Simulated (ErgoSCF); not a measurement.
# One shape, several levels: MgClF (SMILES [F][Mg][Cl])

Wanted: a comparison of 6 runs (HF/STO-3G, HF/3-21G, HF/def2-SVP, B3LYP/6-31G*, PBE0/def2-SVP, BLYP/def2-SVPD) of MgClF. 

Program for the calculation: ErgoSCF 3.8.

## 1. The system as given

MgClF: 3 atoms, total charge 0, spin state singlet. As SMILES, `[F][Mg][Cl]`. The shape comes from GFN2-xTB, which is rough for such elements, and wasn't checked as a minimum.

Bond lengths: F1–Mg2 1.695 Å, Mg2–Cl3 2.096 Å. Angles: F1–Mg2–Cl3 179.1°.

## 2. A single-point energy at HF/STO-3G (run 1)

File ergo.in:

```
set_nthreads(1)
molecule_inline
F  -2.79711592 1.48311375 -1.38420549
Mg -0.20116135 0.12368257 -0.09070685
Cl 2.99827726 -1.60679633 1.47491234
EOF
tmpdir = "."
charge = 0
scf.use_diagonalization = 1
scf.output_mulliken_pop = 1
scf.max_number_of_iterations = 120
basis = "STO-3G"
run "HF"
```

The basis set STO-3G is read from a file made from the Basis Set Exchange's data (not shown).

Started as:

```bash
ergo ergo.in
```

Output:

```text
[...]
INSC SCF_general constructor, number of basis functions: 23
[...]
INSC Energy   1 =       -703.30504946966
[...]
INDE E_LUMO =          0.35218431667
[...]
INSC Energy  10 =       -749.87949752161  ( diff     -0.000000000012733 )
[...]
RESC CONVERGED after  10 iterations.
RESC FINAL ENERGY:       -749.87949752161
[...]
INSC SCF: dipole_moment_x [atomic units] =      -0.71121493
INSC SCF: dipole_moment_y [atomic units] =       0.41116784
INSC SCF: dipole_moment_z [atomic units] =      -0.33426503
[...]
```

Wall time 1.2 s (1 thread of Arm Neoverse V1, shared host); peak memory 0.26 GiB.

## 3. The energy at HF/3-21G (run 2)

File run.inp:

```
set_nthreads(1)
molecule_inline Angstrom
F       -1.480170       0.784830      -0.732490
Mg      -0.106450       0.065450      -0.048000
Cl       1.586620      -0.850280       0.780490
EOF
tmpdir = "."
scf.use_diagonalization = 1
scf.max_number_of_iterations = 120
spin_polarization = 0
scf.output_mulliken_pop = 1
basis = "3-21G"
run "HF"
```

The basis set 3-21G is read from a file made from the Basis Set Exchange's data (not shown).

Started as:

```bash
ergo run.inp
```

Output:

```text
[...]
INSC SCF_general constructor, number of basis functions: 35
[...]
INSC Energy   1 =       -542.68235672485
[...]
INDE E_LUMO =          0.02713344323
[...]
INSC Energy  17 =       -754.81147812900  ( diff      0.000000000000909 )
[...]
RESC CONVERGED after  17 iterations.
RESC FINAL ENERGY:       -754.81147812900
[...]
INSC SCF: dipole_moment_x [atomic units] =      -0.33646910
INSC SCF: dipole_moment_y [atomic units] =       0.21439934
INSC SCF: dipole_moment_z [atomic units] =      -0.14781098
[...]
```

Run time: 2 s. Hardware: 1 thread of Arm Neoverse V1, shared host; peak memory 0.26 GiB.

Runs 3 to 5 aren't shown in full; the table further down has their settings and results.

## 4. A single-point energy at BLYP/def2-SVPD (run 6)

File job.ego:

```
set_nthreads("env")
molecule_inline Angstrom
F     -1.480170     0.784830    -0.732490
Mg    -0.106450     0.065450    -0.048000
Cl     1.586620    -0.850280     0.780490
EOF
scf.use_diagonalization = 1
XC.angint = 41
scf.max_number_of_iterations = 120
scf.output_mulliken_pop = 1
XC.radint = 1e-11
basis = "def2-SVPD"
XC.sparse_mode = 0
tmpdir = "."
run "BLYP"
```

The basis set def2-SVPD is read from a file made from the Basis Set Exchange's data (not shown).

Started as:

```bash
ergo job.ego
```

Output:

```text
[...]
INDF Weighted mixed functional:
[...]
INSC Energy   1 =       -346.72076764550
[...]
INDE E_LUMO =         -0.08694719806
[...]
INSC Energy  22 =       -759.97790496357  ( diff      0.000000000000227 )
[...]
RESC CONVERGED after  22 iterations.
RESC FINAL ENERGY:       -759.97790496357
[...]
INSC SCF: dipole_moment_x [atomic units] =       0.06122174
INSC SCF: dipole_moment_y [atomic units] =      -0.00408494
INSC SCF: dipole_moment_z [atomic units] =       0.04503740
[...]
```

Wall time 15 s (1 thread of Arm Neoverse V1, shared host); peak memory 0.26 GiB.

## 5. All runs side by side

| run | level | integration grid | radint | energy (Eh) | dipole moment (D) | wall time |
| --- | --- | --- | --- | --- | --- | --- |
| 1 | HF/STO-3G | – | – | -749.879498 | 2.25 | 1.2 s |
| 2 | HF/3-21G | – | – | -754.811478 | 1.08 | 2 s |
| 3 | HF/def2-SVP | – | – | -758.397101 | 0.25 | 7.5 s |
| 4 | B3LYP/6-31G* (spherical functions) | Turbo | 1e-11 | -760.252103 | 0.23 | 12 s |
| 5 | PBE0/def2-SVP | Turbo | 1e-11 | -759.612373 | 0.26 | 9 s |
| 6 | BLYP/def2-SVPD | Turbo | 1e-11 | -759.977905 | 0.19 | 15 s |

## 6. Results

| quantity | value |
| --- | --- |
| run 6: total energy | -759.97790 Eh |
| run 6: dipole moment | 0.19 D |

What this shows: The dipole moment (its size) runs from 0.19 D (BLYP/def2-SVPD) to 2.25 D (HF/STO-3G). The two ends differ in method and basis. The two dipoles point in opposite directions. Totals of different functionals can't be ranked against each other. In run 1 the basis is minimal, so the values are rough. All runs together took 47 s, the longest 15 s.
